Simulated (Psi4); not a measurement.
**U-r2SCAN/6-311+G(d,p) (density fitting with cc-pvtz-jkfit, sweep point 4) run of C3H2N (SMILES [H]/[C]=C\C#N)**

What is the vertical ionisation energy of C3H2N at U-r2SCAN/6-311+G** (density fitting with cc-pvtz-jkfit, sweep point 4)? 

The results are computed with Psi4 1.11.

2 further runs of the same task are left out: 2 that didn't finish.

## 1. Starting point

C3H2N has 6 atoms, charge 0, and is taken as a doublet. SMILES: `[H]/[C]=C\C#N`. The coordinates come from a GFN2-xTB relaxation.

Bond lengths: C1–C2 1.300 Å, C2–C3 1.423 Å, C3–N4 1.145 Å, C1–H5 1.065 Å, C2–H6 1.085 Å. Angles: C1–C2–C3 122.0°, C2–C3–N4 178.5°, C1–C2–H6 123.5°, C3–C2–H6 114.5°, C2–C1–H5 138.2°.

## 2. A single-point energy at U-r2SCAN/6-311+G(d,p) (density fitting with cc-pvtz-jkfit, sweep point 4)

The input, c3h2n.inp:

```
memory 1600 mb

molecule mol {
  0 2
  C     -1.95403350     1.04307213    -1.05049875
  C     -0.23360794     0.74466548     0.67742902
  C      1.64432629    -1.17098769     0.50215692
  N      3.13214546    -2.73031410     0.31437484
  H     -2.48633156     0.19930941    -2.79894895
  H     -0.10249874     1.91427367     2.35548692
  units bohr
  symmetry c1
}

set {
  reference            uks
  puream               true
  scf_type             df
  dft_radial_points    99
  dft_spherical_points 590
  df_basis_scf         cc-pvtz-jkfit
  maxiter              150
}

E = energy("r2scan/6-311+G**")
```

On the command line:

```
$ psi4 -n 1 c3h2n.inp c3h2n.out
```

c3h2n.out:

```text
[...]
  Running in c1 symmetry.
[...]
  Nuclear repulsion =   84.373554910344112
[...]
  Multiplicity = 2
[...]
  Nalpha       = 14
  Nbeta        = 13
[...]
    Number of basis functions: 100
[...]
   @DF-UKS iter   1:  -169.78709159504217   -4.46340e-01   7.70048e-03 ADIIS/DIIS
[...]
   @DF-UKS iter  12:  -170.08765427511548   -2.87625e-08   4.51172e-07 DIIS
[...]
   @S^2 Observed:                7.708368026E-01
[...]
    Orbital Energies [Eh]
    ---------------------
    Alpha Occupied:
       1A    -14.169128     2A    -10.111939     3A    -10.104019
       4A    -10.087406     5A     -0.894826     6A     -0.808172
       7A     -0.633812     8A     -0.528542     9A     -0.468742
      10A     -0.373473    11A     -0.346087    12A     -0.328716
      13A     -0.291099    14A     -0.267950
    Alpha Virtual:
      15A     -0.098276    16A     -0.007437    17A      0.020619
      18A      0.033717    19A      0.059961    20A      0.060561
      21A      0.072923    22A      0.092472    23A      0.100294
      24A      0.115046    25A      0.118567    26A      0.129501
[...]
  @DF-UKS Final Energy:  -170.08765427511548
   => Energetics <=
    Nuclear Repulsion Energy =             84.3735549103441116
    One-Electron Energy =                -394.9600947677216709
    Two-Electron Energy =                 164.2360219213296091
    DFT Exchange-Correlation Energy =     -23.7371363390675327
    Empirical Dispersion Energy =           0.0000000000000000
    VV10 Nonlocal Energy =                  0.0000000000000000
    Total Energy =                       -170.0876542751154830
[...]
 Multipole Moments:
 ------------------------------------------------------------------------------------
     Multipole            Electronic (a.u.)      Nuclear  (a.u.)        Total (a.u.)
 ------------------------------------------------------------------------------------
 L = 1.  Multiply by 2.5417464519 to convert [e a0] to [Debye]
 Dipole X            :          0.9911750           -1.9505093           -0.9593343
 Dipole Y            :         -0.7447708            1.5993096            0.8545388
 Dipole Z            :          0.2524536           -0.3253029           -0.0728493
 Magnitude           :                                                    1.2868045
[...]
```

It took 37 s on 1 thread of AMD EPYC 9R45 (Zen 5), shared host; peak memory 1.3 GiB.

## 3. The singlet cation, same level

The input, c3h2n.dat:

```
memory 1600 mb

molecule {
  1 1
  C     -1.95403350     1.04307213    -1.05049875
  C     -0.23360794     0.74466548     0.67742902
  C      1.64432629    -1.17098769     0.50215692
  N      3.13214546    -2.73031410     0.31437484
  H     -2.48633156     0.19930941    -2.79894895
  H     -0.10249874     1.91427367     2.35548692
  units au
  symmetry c1
}

set reference rks
set puream true
set scf_type df
set dft_radial_points 99
set dft_spherical_points 590
set df_basis_scf cc-pvtz-jkfit

energy_value, wavefunction = energy('r2scan/6-311+G**', return_wfn=True)
print_variables()
```

On the command line:

```
$ psi4 c3h2n.dat c3h2n.out -n 1
```

c3h2n.out:

```text
[...]
  Running in c1 symmetry.
[...]
  Nuclear repulsion =   84.373554910344112
[...]
  Multiplicity = 1
[...]
  Nalpha       = 13
  Nbeta        = 13
[...]
    Number of basis functions: 100
[...]
   @DF-RKS iter   1:  -169.41004248003199   -6.92913e-02   7.35140e-03 DIIS/ADIIS
[...]
   @DF-RKS iter  11:  -169.69118682754666   -7.19265e-09   8.39720e-08 DIIS
[...]
    Orbital Energies [Eh]
    ---------------------
    Doubly Occupied:
       1A    -14.426428     2A    -10.464825     3A    -10.396069
       4A    -10.341575     5A     -1.142214     6A     -1.088900
       7A     -0.904566     8A     -0.808818     9A     -0.741864
      10A     -0.631775    11A     -0.575638    12A     -0.563750
      13A     -0.548806
[...]
  @DF-RKS Final Energy:  -169.69118682754666
   => Energetics <=
    Nuclear Repulsion Energy =             84.3735549103441116
    One-Electron Energy =                -387.6031366053722422
    Two-Electron Energy =                 156.8934867176021442
    DFT Exchange-Correlation Energy =     -23.3550918501206972
    Empirical Dispersion Energy =           0.0000000000000000
    VV10 Nonlocal Energy =                  0.0000000000000000
    Total Energy =                       -169.6911868275466588
[...]
 Multipole Moments:
 ------------------------------------------------------------------------------------
     Multipole            Electronic (a.u.)      Nuclear  (a.u.)        Total (a.u.)
 ------------------------------------------------------------------------------------
 L = 1.  Multiply by 2.5417464519 to convert [e a0] to [Debye]
 Dipole X            :         -0.0865397           -1.9505093           -2.0370489
 Dipole Y            :         -0.0054383            1.5993096            1.5938713
 Dipole Z            :         -0.1139191           -0.3253029           -0.4392220
 Magnitude           :                                                    2.6235300
[...]
```

Run time: 22 s. Hardware: 1 thread of AMD EPYC 9R45 (Zen 5), shared host; peak memory 1.3 GiB.

## 4. What came out

Level: U-r2SCAN/6-311+G** (density fitting with cc-pvtz-jkfit, sweep point 4).

```
                                          quantity          value
                       doublet C3H2N: total energy  -170.08765 Eh
                      doublet C3H2N: dipole moment         3.27 D
 doublet C3H2N: HOMO energy (highest over α and β)       -7.29 eV
  doublet C3H2N: LUMO energy (lowest over α and β)       -3.54 eV
                               doublet C3H2N: ⟨S²⟩          0.771
                      singlet cation: total energy  -169.69119 Eh
                       singlet cation: HOMO energy      -14.93 eV
                       singlet cation: LUMO energy      -13.73 eV
                     singlet cation: HOMO–LUMO gap        1.20 eV
vertical ionisation energy (to the singlet cation)      10.788 eV
```

In words: Removing an electron at fixed nuclei costs 10.79 eV (249 kcal/mol). Only the singlet of the ionised species was computed; a triplet could lie lower.
